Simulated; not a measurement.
# Molecular dynamics of C₂H₇B

Input:

```yaml
crystal:
  periodic: [false, false, false]
  atoms:
    - { symbol: B, position_ang: [0.017373, 0.035311, -0.014194] }
    - { symbol: C, position_ang: [-0.036589, 0.138031, 1.556731] }
    - { symbol: H, position_ang: [-0.647358, 1.013613, 1.879359] }
    - { symbol: H, position_ang: [-0.528287, -0.720706, 1.890345] }
    - { symbol: H, position_ang: [0.929223, 0.176396, 1.998401] }
    - { symbol: H, position_ang: [1.055597, 0.115862, -0.606144] }
    - { symbol: C, position_ang: [-1.369628, -0.176611, -0.730092] }
    - { symbol: H, position_ang: [-1.3642, -0.939062, -1.454684] }
    - { symbol: H, position_ang: [-2.112175, -0.38907, -0.018266] }
    - { symbol: H, position_ang: [-1.58861, 0.701864, -1.275104] }
basis:
  gaussian: { orbitals: "6-31G" }
hamiltonian:
  xc: b3lyp
md:
  timestep: 0.5
  n_steps: 250
  ensemble: nvt_langevin
  temperature: 500.0
  initial_velocities: maxwell_boltzmann
  seed: 420982
  friction: 0.001
```

Launched with:

```bash
$ dft run input.yaml --threads 1 --pin off --max-ram 2048MiB --backend cpu --events-out ev --progress --plain --runs-dir out
```

It goes on from the last frame of an earlier run, with new velocities.

Output, in part (one step line in 9, the closing report, with atoms numbered from 0):

```
md step     0: t =     0.00 fs  T =   450.0 K  F+E_penalty+E_count = -2863.94036830 eV  E_kin = 0.581670 eV  (21 SCF iters)
md step     9: t =     4.50 fs  T =   405.6 K  F+E_penalty+E_count = -2863.88085058 eV  E_kin = 0.524231 eV  (22 SCF iters)
md step    18: t =     9.00 fs  T =   501.9 K  F+E_penalty+E_count = -2863.97356803 eV  E_kin = 0.648793 eV  (22 SCF iters)
md step    27: t =    13.50 fs  T =   486.3 K  F+E_penalty+E_count = -2863.92754202 eV  E_kin = 0.628557 eV  (22 SCF iters)
md step    36: t =    18.00 fs  T =   389.0 K  F+E_penalty+E_count = -2863.78218079 eV  E_kin = 0.502766 eV  (22 SCF iters)
md step    45: t =    22.50 fs  T =   424.5 K  F+E_penalty+E_count = -2863.82175371 eV  E_kin = 0.548697 eV  (22 SCF iters)
md step    54: t =    27.00 fs  T =   387.6 K  F+E_penalty+E_count = -2863.79749385 eV  E_kin = 0.501013 eV  (22 SCF iters)
md step    63: t =    31.50 fs  T =   485.9 K  F+E_penalty+E_count = -2863.94250069 eV  E_kin = 0.628074 eV  (22 SCF iters)
md step    72: t =    36.00 fs  T =   388.4 K  F+E_penalty+E_count = -2863.82569015 eV  E_kin = 0.502002 eV  (22 SCF iters)
md step    81: t =    40.50 fs  T =   337.0 K  F+E_penalty+E_count = -2863.71829960 eV  E_kin = 0.435633 eV  (23 SCF iters)
md step    90: t =    45.00 fs  T =   446.4 K  F+E_penalty+E_count = -2863.88246177 eV  E_kin = 0.577020 eV  (22 SCF iters)
md step    99: t =    49.50 fs  T =   396.2 K  F+E_penalty+E_count = -2863.80788073 eV  E_kin = 0.512113 eV  (22 SCF iters)
md step   108: t =    54.00 fs  T =   504.5 K  F+E_penalty+E_count = -2863.94266816 eV  E_kin = 0.652070 eV  (22 SCF iters)
md step   117: t =    58.50 fs  T =   478.9 K  F+E_penalty+E_count = -2863.94223191 eV  E_kin = 0.619058 eV  (21 SCF iters)
md step   126: t =    63.00 fs  T =   403.0 K  F+E_penalty+E_count = -2863.81470492 eV  E_kin = 0.520854 eV  (22 SCF iters)
md step   135: t =    67.50 fs  T =   434.0 K  F+E_penalty+E_count = -2863.87632618 eV  E_kin = 0.561050 eV  (22 SCF iters)
md step   144: t =    72.00 fs  T =   378.2 K  F+E_penalty+E_count = -2863.78592079 eV  E_kin = 0.488861 eV  (22 SCF iters)
md step   153: t =    76.50 fs  T =   466.5 K  F+E_penalty+E_count = -2863.91983287 eV  E_kin = 0.602958 eV  (22 SCF iters)
md step   162: t =    81.00 fs  T =   412.1 K  F+E_penalty+E_count = -2863.86516195 eV  E_kin = 0.532740 eV  (22 SCF iters)
md step   171: t =    85.50 fs  T =   249.9 K  F+E_penalty+E_count = -2863.66738795 eV  E_kin = 0.323037 eV  (22 SCF iters)
md step   180: t =    90.00 fs  T =   287.1 K  F+E_penalty+E_count = -2863.71858000 eV  E_kin = 0.371100 eV  (22 SCF iters)
md step   189: t =    94.50 fs  T =   313.0 K  F+E_penalty+E_count = -2863.71418398 eV  E_kin = 0.404565 eV  (22 SCF iters)
md step   198: t =    99.00 fs  T =   404.3 K  F+E_penalty+E_count = -2863.83529914 eV  E_kin = 0.522659 eV  (22 SCF iters)
md step   207: t =   103.50 fs  T =   478.3 K  F+E_penalty+E_count = -2863.93118724 eV  E_kin = 0.618188 eV  (22 SCF iters)
md step   216: t =   108.00 fs  T =   467.5 K  F+E_penalty+E_count = -2863.89055384 eV  E_kin = 0.604294 eV  (22 SCF iters)
md step   225: t =   112.50 fs  T =   452.1 K  F+E_penalty+E_count = -2863.87037003 eV  E_kin = 0.584378 eV  (22 SCF iters)
md step   234: t =   117.00 fs  T =   383.6 K  F+E_penalty+E_count = -2863.74034838 eV  E_kin = 0.495875 eV  (22 SCF iters)
md step   243: t =   121.50 fs  T =   463.1 K  F+E_penalty+E_count = -2863.84224118 eV  E_kin = 0.598633 eV  (22 SCF iters)
md step   250: t =   125.00 fs  T =   491.7 K  F+E_penalty+E_count = -2863.84562919 eV  E_kin = 0.635614 eV  (23 SCF iters)
Total energy: -2863.84581088 eV, -105.2443923655 hartree
Atom 0 at    -0.272736     0.356003     0.357731 Å, force    -0.458857    -0.188721    -0.891345 eV/Å
Atom 1 at    -0.082180    -0.549986     1.618582 Å, force    -1.267116     0.016779    -0.388697 eV/Å
Atom 2 at     0.824370    -0.193052     2.085634 Å, force     0.365407    -0.252763     0.634367 eV/Å
Atom 3 at    -0.948580    -0.451839     2.342313 Å, force     0.820594     0.036411    -0.563738 eV/Å
Atom 4 at    -0.033222    -1.591661     1.316012 Å, force     0.180112    -0.483767     0.302277 eV/Å
Atom 5 at     0.172908     1.449169     0.487990 Å, force     0.016926     0.523182    -0.012009 eV/Å
Atom 6 at    -0.944308     0.101615    -1.100857 Å, force     2.029403     0.242290     0.905313 eV/Å
Atom 7 at    -0.601226     0.956073    -1.684482 Å, force    -0.240894    -0.038418    -0.521183 eV/Å
Atom 8 at    -0.796412    -0.818473    -1.668398 Å, force     0.589076    -0.307226     0.219590 eV/Å
Atom 9 at    -1.990119     0.133260    -1.018934 Å, force    -2.034652     0.452233     0.315425 eV/Å
Dipole moment:    -0.074857    -0.086728     0.013855 e Å
```

The run went to its last step. The mean temperature of the second half is 19 % below the set value. A run of 0.12 ps of so small a system gives no equilibrium averages. Limits of this set-up: no polarisation functions.

The same pairs are bonded in the first frame and the last. Pairs count as bonded within 1.25 times the sum of covalent radii (0.12 Å more for H–H).

Last frame:

```xyz
10
Properties=species:S:1:pos:R:3
B -0.273 0.356 0.358
C -0.082 -0.550 1.619
H 0.824 -0.193 2.086
H -0.949 -0.452 2.342
H -0.033 -1.592 1.316
H 0.173 1.449 0.488
C -0.944 0.102 -1.101
H -0.601 0.956 -1.685
H -0.796 -0.819 -1.668
H -1.990 0.133 -1.019
```

Run time: 5.9 min on 1 thread of Arm Neoverse V1 (shared host), peak memory 0.093 GiB.
